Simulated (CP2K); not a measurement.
# CH2N2 (cyanamide) at GFN1-xTB

Aim: the vertical singlet–triplet gap of CH2N2 (cyanamide) at GFN1-xTB, from 2 runs. 

The calculation is run with CP2K 2026.2.

4 further runs of the same task are left out: 3 that didn't finish, 1 set aside as unsound or not needed.

## 1. Starting point

The species is CH2N2 (5 atoms), meant as a singlet with charge 0. SMILES: `N#CN`. The shape is that of a PBE0-D4/def2-TZVP optimisation.

Bond lengths: N1–C2 1.154 Å, C2–N3 1.335 Å, N3–H4 1.009 Å, N3–H5 1.009 Å. Angles: N1–C2–N3 177.4°, C2–N3–H4 115.2°, C2–N3–H5 115.2°, H4–N3–H5 113.6°.

## 2. A single-point energy at GFN1-xTB

molecule.xyz

```xyz
5

N      0.447810    -1.270520     1.345510
C      0.216740    -0.523780     0.496350
N     -0.007960     0.313840    -0.518670
H     -0.900000     0.205110    -0.976640
H      0.243420     1.275350    -0.346570
```

mol.inp

```
&GLOBAL
 PROJECT_NAME mol
 RUN_TYPE ENERGY
 PRINT_LEVEL MEDIUM
&END GLOBAL

&FORCE_EVAL
 METHOD QS
 &DFT
  CHARGE 0
  MULTIPLICITY 1
  &QS
   METHOD XTB
   EPS_DEFAULT 1.0E-10
   &XTB
    GFN_TYPE 1
    CHECK_ATOMIC_CHARGES F
   &END XTB
  &END QS
  &POISSON
   PERIODIC NONE
   POISSON_SOLVER ANALYTIC
  &END POISSON
  # SCF settings
  &SCF
   SCF_GUESS ATOMIC
   EPS_SCF 1.0E-06
   MAX_SCF 50
   &OT ON
    MINIMIZER DIIS
    PRECONDITIONER FULL_ALL
   &END OT
   &OUTER_SCF
    EPS_SCF 1.0E-06
    MAX_SCF 5
   &END OUTER_SCF
  &END SCF
  # extra output
  &PRINT
   &MOMENTS
    PERIODIC F
    REFERENCE COM
    MAX_MOMENT 1
   &END MOMENTS
   &MO_CUBES
    NLUMO 1
    NHOMO -1
    WRITE_CUBE F
   &END MO_CUBES
   &HIRSHFELD OFF
   &END HIRSHFELD
  &END PRINT
 &END DFT
 # atoms, cell and kinds
 &SUBSYS
  # vacuum box
  &CELL
   ABC [angstrom] 17.3 18.5 18.3
   PERIODIC NONE
  &END CELL
  &TOPOLOGY
   COORD_FILE_NAME molecule.xyz
   COORD_FILE_FORMAT XYZ
   &CENTER_COORDINATES
   &END CENTER_COORDINATES
  &END TOPOLOGY
 &END SUBSYS
&END FORCE_EVAL
```

Started as:

```
OMP_NUM_THREADS=1 cp2k.psmp -i mol.inp > mol.out 2>&1
```

The log of the run, cut to the lines that bear on the results:

```text
CP2K| version string:                                       CP2K version 2026.2
[...]
 GLOBAL| Method name                                                        CP2K
[...]
 GLOBAL| Run type                                                         ENERGY
[...]
                             - Atoms:                                          5
[...]
                             - Spherical basis functions:                     16
[...]
 Number of electrons:                                                         16
[...]
     1 OT DIIS     0.15E+00    0.0     0.36046296        -9.3548535436 -9.35E+00
[...]
     6 OT DIIS     0.15E+00    0.0     0.00000071        -9.5482933367 -2.65E-10
  *** SCF run converged in     6 steps ***
[...]
 TB_DIPOLE| Moment [Debye]         -1.17429810       2.44545460      -2.02291713
 TB_DIPOLE| Derivative [a.u.]       0.00000000       0.00000000       0.00000000
[...]
 ENERGY| Total FORCE_EVAL ( QS ) energy [hartree]             -9.548293336657647
[...]
```

It took 0.77 s on 1 thread of Arm Neoverse V1, shared host.

## 3. The triplet, same level

molecule.xyz is that of step 2.

calc.inp

```
&GLOBAL
  PROJECT calc
  RUN_TYPE ENERGY
  PRINT_LEVEL MEDIUM
&END

&FORCE_EVAL
  METHOD QS
  &DFT
    MULTIPLICITY 3
    UNRESTRICTED_KOHN_SHAM T
    # Quickstep
    &QS
      METHOD XTB
      EPS_DEFAULT 1.0E-10
      &XTB
        GFN_TYPE 1
        CHECK_ATOMIC_CHARGES F
      &END
    &END
    # no periodic images
    &POISSON
      PERIODIC NONE
      POISSON_SOLVER ANALYTIC
    &END
    &SCF
      SCF_GUESS ATOMIC
      EPS_SCF 1.0E-06
      MAX_SCF 50
      &OT
        MINIMIZER DIIS
        PRECONDITIONER FULL_ALL
      &END
      &OUTER_SCF
        EPS_SCF 1.0E-06
        MAX_SCF 5
      &END
    &END
    # extra output
    &PRINT
      &MOMENTS
        PERIODIC F
        REFERENCE COM
        MAX_MOMENT 1
      &END
      &MO_CUBES
        NLUMO 1
        NHOMO -1
        WRITE_CUBE F
      &END
      &HIRSHFELD OFF
      &END
    &END
  &END
  # atoms, cell and kinds
  &SUBSYS
    &CELL
      ABC 17.3 18.5 18.3
      PERIODIC NONE
    &END
    &TOPOLOGY
      COORD_FILE_NAME molecule.xyz
      COORD_FILE_FORMAT XYZ
      &CENTER_COORDINATES
      &END
    &END
  &END
&END
```

Started as:

```
OMP_NUM_THREADS=1 cp2k.psmp -i calc.inp -o calc.out
```

The log of the run, cut to the lines that bear on the results:

```text
CP2K| version string:                                       CP2K version 2026.2
[...]
 GLOBAL| Method name                                                        CP2K
[...]
 GLOBAL| Run type                                                         ENERGY
[...]
                             - Atoms:                                          5
[...]
                             - Spherical basis functions:                     16
[...]
 Number of electrons:                                                          9
[...]
     1 OT DIIS     0.15E+00    0.0     0.10572921        -9.1616217483 -9.16E+00
[...]
    16 OT DIIS     0.15E+00    0.0     0.00000080        -9.3167759382 -1.59E-10
  *** SCF run converged in    16 steps ***
[...]
 TB_DIPOLE| Moment [Debye]         -1.25766465       2.85324785      -2.56423341
 TB_DIPOLE| Derivative [a.u.]       0.00000000       0.00000000       0.00000000
[...]
 ENERGY| Total FORCE_EVAL ( QS ) energy [hartree]             -9.316775938154720
[...]
```

It took 0.61 s on 1 thread of Arm Neoverse V1, shared host.

## 4. Summary of results

Level: GFN1-xTB.

```
                                          quantity         value
                             singlet: total energy   -9.54829 Eh
singlet: dipole moment (from atomic charges alone)        3.38 D
                              singlet: HOMO energy     -11.85 eV
                        singlet: dispersion energy  -2.30 kJ/mol
                             triplet: total energy   -9.31678 Eh
triplet: dipole moment (from atomic charges alone)        4.04 D
       triplet: HOMO energy (highest over α and β)      -5.38 eV
                        triplet: dispersion energy  -2.30 kJ/mol
  vertical energy of the triplet above the singlet      6.300 eV
```

In words: The method runs without spin polarisation, so open shells lack the exchange term that lowers high spin: such gaps come out too high and can have the wrong sign. At this shape the triplet lies 6.30 eV (608 kJ/mol) above the singlet. The dipole (singlet) comes from point charges on the atoms alone, without atomic dipoles, so it is partial. The dipole (triplet) comes from point charges on the atoms alone, without atomic dipoles, so it is partial.
